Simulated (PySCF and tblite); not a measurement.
The numbers below are computed, except where a source is named.
C3H8O2, numbered as in [CH3:1][O:2][CH2:3][CH2:4][OH:5].

First level. Free energies: CAM-B3LYP-D3(BJ)/def2-TZVP on PBE0-D3(BJ)/def2-SVP structures plus GFN2-xTB thermal terms, symmetry and mirror images included. Conformers within 3 kcal/mol (GFN2-xTB free energy) were kept, 8 at most. GIAO shieldings: B3LYP/pcSseg-2. Shifts are against TMS (¹H), TMS (¹³C) at the same level. Codes: tblite and PySCF.

It gives, at 298.15 K, with 8 conformers (largest weight 91 %): ¹H: 3.66 (H4, 2H), 3.44 (H1, 3H), 3.32 (H3, 2H) ppm. ¹³C: 80.0 (C3), 66.8 (C4), 61.8 (C1) ppm.

Second level: PBE0-D3(BJ)/def2-SVP geometries, energies BLYP-D3(BJ)/pcSseg-1, shieldings BLYP/pcSseg-1, on up to 4 of the same conformers.

Problem. How do the averaged shifts change?

Solution. 
```json
{"signal": "H1", "first": "3.44", "second": "3.47", "change (ppm)": "0.03"}
{"signal": "H3", "first": "3.32", "second": "3.30", "change (ppm)": "-0.03"}
{"signal": "H4", "first": "3.66", "second": "3.79", "change (ppm)": "0.12"}
{"signal": "C1", "first": "61.8", "second": "61.9", "change (ppm)": "0.1"}
{"signal": "C3", "first": "80.0", "second": "80.2", "change (ppm)": "0.1"}
{"signal": "C4", "first": "66.8", "second": "66.6", "change (ppm)": "-0.3"}
```

The largest weight becomes 85 %.

H on N, O and S are left out: they exchange, and hydrogen bonds move them by several ppm. Shifts are unscaled: against experiment ¹³C can be off by 15 ppm or more and ¹H by 0.8 ppm.

Run times: of two timed runs behind this (inputs of 13 atoms), the shorter needed 53 s of wall time and the longer 6.8 min, on one thread of Arm Neoverse V1. The hosts were shared with other jobs, which can slow a run.
